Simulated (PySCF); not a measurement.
Gas-phase reaction: CH3SiH3 + 2 HCl + 3 C4H8 (1-butene) ⇌ CH3SiHCl2 + 4 C3H7 (n-propyl)

Energies from PySCF (xtb for GFN2), thermal terms from the rigid-rotor harmonic-oscillator model, ideal gas at 1 bar. † marks an energy on the PBE0/def2-TZVP geometry and frequencies; other levels use their own. MP2 and CCSD(T) freeze the core. 6-31G* has spherical d functions here. Open shells (unrestricted): C3H7 (n-propyl) (multiplicity 2); the rest are closed-shell singlets. GFN2 has no spin-polarisation term. B3LYP is the form with VWN-RPA correlation. MP2 isn't extrapolated to the basis-set limit. CCSD(T) isn't extrapolated to the basis-set limit. Warning, point group unlike the PBE0 one: C3H7 (n-propyl) (GFN2-xTB).

```
level              ΔH°(298 K), kJ
-----------------  --------------
B3LYP/def2-TZVP†              ___
CCSD(T)/def2-SVP†             231
GFN2-xTB                      392
HF/6-31G*                     -32
MP2/def2-SVP†                 ___
PBE/def2-TZVP†                193
PBE0/def2-QZVP†               ___
PBE0/def2-SVP†                155
r2SCAN/def2-TZVP†             ___
LDA/def2-TZVP†                242
```

Task: Some entries are withheld; supply them.

Result: 
- B3LYP/def2-TZVP†, ΔH°(298 K), kJ: 197
- MP2/def2-SVP†, ΔH°(298 K), kJ: 226
- PBE0/def2-QZVP†, ΔH°(298 K), kJ: 157
- r2SCAN/def2-TZVP†, ΔH°(298 K), kJ: 117
